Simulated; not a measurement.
System: hcp Co. Method: PBE-D4 (plane waves, PAW).

Run with plane-wave cutoff 520 eV, 24×24×14 k mesh (along the axes of the cell as run), Fermi–Dirac smearing 0.05 eV, spin-polarised with parallel moments, scalar-relativistic PAW data made under PBE.

Properties against volume (c/a stays close to 1.616):

Shape and atoms are relaxed at each volume.

| V (Å³/atom) | P (GPa) | moment (μB per cell of 2 atoms) |
|---|---|---|
| 10.150 | 10.27 | 3.12 |
| 10.361 | 4.85 | 3.16 |
| 10.572 | -0.02 | 3.20 |
| 10.784 | -4.40 | 3.22 |
| 10.995 | -8.34 | 3.25 |
